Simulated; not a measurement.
Job for the program: R-r2SCAN/def2-TZVPPD on C2H4 (SMILES C=C) with ghost functions, monomers drawn apart or pushed together. Files ending in .json are basis or fitting sets from the Basis Set Exchange.

Input:
```yaml
crystal:
  periodic: [false, false, false]
  atoms:
    - {symbol: C, position_ang: [0.65587892, 0.01106795, -0.00144994]}
    - {symbol: C, position_ang: [-0.66698897, 0.04372339, 0.08925288]}
    - {symbol: H, position_ang: [1.20531864, -0.92255132, 0.01977273]}
    - {symbol: H, position_ang: [1.24178992, 0.91583373, -0.11153000]}
    - {symbol: H, position_ang: [-1.21719402, 0.97657139, 0.05709584]}
    - {symbol: H, position_ang: [-1.25371187, -0.86180458, 0.18833972]}
basis:
  gaussian:
    orbitals: def2-TZVPPD.json
    ghost_atoms:
      - {symbol: C, position_ang: [0.27653215, 0.30107144, 4.06134695]}
      - {symbol: N, position_ang: [0.35614412, 0.37692822, 5.20271122]}
      - {symbol: H, position_ang: [0.20177996, 0.22972303, 2.99447018]}
hamiltonian:
  xc: {name: r2SCAN}
scf: {lower_state_search: off}
```

It printed:

```
WARN dft: RAYON_NUM_THREADS=2 ignored (pool sized by the plan → 2); use --threads N
Functional definition: r2SCAN
these checks for a lower state are left out or cut short: stability, starts, cluster_reference, orbital_swaps, neighbouring_geometries, increment
integrals: 0.10 GiB planned
969 factors; their error is unknown
mean field: 0.94 GiB planned
mean field evaluation 1: about -2131.3964 eV, gradient 5.1e1 eV
mean field evaluation 2: about -2127.4720 eV, gradient 6.3e1 eV
mean field evaluation 4: about -2137.8157 eV, gradient 5.6e-1 eV
mean field evaluation 8: about -2137.7972 eV, gradient 5.3e-1 eV
mean field evaluation 16: about -2137.7975 eV, gradient 1.5e-6 eV
mean field -2137.79751768 eV, -78.5626097234 hartree, gradient 2.2e-6 eV, S^2 0.000000; 0 other end points of the search recorded, 0 dependent functions left out
reference -2137.79752945 eV, -78.5626101562 hartree; 8, 8 occupied and 225, 225 virtual orbitals, 969 factors
Total energy: -2137.79752945 eV, -78.5626101562 hartree
Checks for a lower state left out: stability, starts, cluster_reference, orbital_swaps, neighbouring_geometries, increment
```

Self-consistency was reached.

Cost: around 1.3 core-seconds (rough).
